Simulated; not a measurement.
Input file:

```yaml
crystal:
  periodic: [false, false, false]
  atoms:
    - {symbol: Zr, position_ang: [0.000000, 0.000000, 0.000000]}
    - {symbol: H, position_ang: [0.000000, 0.000000, -3.871628]}
    - {symbol: H, position_ang: [0.000000, 0.000000, 3.871628]}
basis:
  gaussian: {orbitals: def2-SVP}
magnetization: {spin_polarized: false, initial_magnetization: 2}
correlation: {method: fic_mrcisd_q, electrons: outside_noble_gas, active_space: {window: {electrons: 6, orbitals: 8}, shells: [{species: H, l: s, shell: 1}, {species: Zr, l: s, shell: 5}, {species: Zr, l: d, shell: 4}]}}
```

```sh
$ dft run in.yaml --threads 1 --pin off --events-out ev --progress --plain --max-ram 2393MiB
```

Output:

```
697 factors; integrals over basis functions are off by at most 1.7e-7 eV
mean field evaluation 1: about -1282.1479 eV, gradient 1.7e1 eV
mean field evaluation 2: about -1282.1491 eV, gradient 1.7e1 eV
mean field evaluation 4: about -1286.9301 eV, gradient 1.0e1 eV
mean field evaluation 8: about -1288.5218 eV, gradient 4.3e0 eV
mean field evaluation 16: about -1288.8724 eV, gradient 4.1e-3 eV
mean field evaluation 32: about -1288.7794 eV, gradient 1.2e0 eV
mean field evaluation 64: about -1286.3636 eV, gradient 3.0e-3 eV
mean field evaluation 96: about -1287.6507 eV, gradient 3.2e-1 eV
mean field evaluation 128: about -1287.5376 eV, gradient 2.9e0 eV
mean field evaluation 160: about -1288.8723 eV, gradient 8.7e-2 eV
mean field evaluation 192: about -1288.8603 eV, gradient 1.3e-2 eV
mean field evaluation 224: about -1288.8720 eV, gradient 2.8e-2 eV
mean field evaluation 256: about -1287.6499 eV, gradient 7.3e-5 eV
mean field evaluation 288: about -1285.8321 eV, gradient 1.1e0 eV
mean field evaluation 320: about -1287.5743 eV, gradient 8.0e-3 eV
mean field evaluation 352: about -1288.8636 eV, gradient 2.4e-1 eV
mean field evaluation 384: about -1288.8703 eV, gradient 5.2e-2 eV
mean field evaluation 416: about -1288.8724 eV, gradient 6.8e-5 eV
mean field -1288.87244400 eV, -47.3651886879 hartree, gradient 7.5e-6 eV, S^2 2.000000; 24 other end points of the search recorded, 0 dependent functions left out
reference -1288.87244400 eV, -47.3651886879 hartree; 8, 6 occupied and 33, 35 virtual orbitals, 697 factors
state -1290.71823918 eV, -47.4330204096 hartree
contracted CI cycle   1: correlation 0.00000000 eV, 0.0000000000 hartree, residual 5.57e0 eV
contracted CI cycle   2: correlation -1.03226421 eV, -0.0379350102 hartree, residual 1.28e0 eV
contracted CI cycle   3: correlation -1.12233519 eV, -0.0412450574 hartree, residual 6.68e-1 eV
contracted CI cycle   4: correlation -1.14341245 eV, -0.0420196323 hartree, residual 2.58e-1 eV
contracted CI cycle   5: correlation -1.14638423 eV, -0.0421288434 hartree, residual 1.01e-1 eV
contracted CI cycle   6: correlation -1.14686762 eV, -0.0421466077 hartree, residual 4.85e-2 eV
contracted CI cycle   7: correlation -1.14694815 eV, -0.0421495671 hartree, residual 1.90e-2 eV
contracted CI cycle   8: correlation -1.14696236 eV, -0.0421500894 hartree, residual 7.22e-3 eV
contracted CI cycle   9: correlation -1.14696427 eV, -0.0421501595 hartree, residual 2.46e-3 eV
contracted CI cycle  10: correlation -1.14696450 eV, -0.0421501681 hartree, residual 8.56e-4 eV
state -1290.71823918 eV, -47.4330204096 hartree; corrected -1291.94941687 eV, -47.4782653551 hartree
Total energy: -1291.94941687 eV, -47.4782653551 hartree
Checks for a lower state left out: starts, orbital_swaps
```

Natural occupations: 1.9083 1.0538 1.0000 0.9883 0.9345 0.0489 0.0349 0.0313.

Ran on 1 thread of Arm Neoverse V1, shared host: 6 s wall, 0.22 GiB peak host memory.
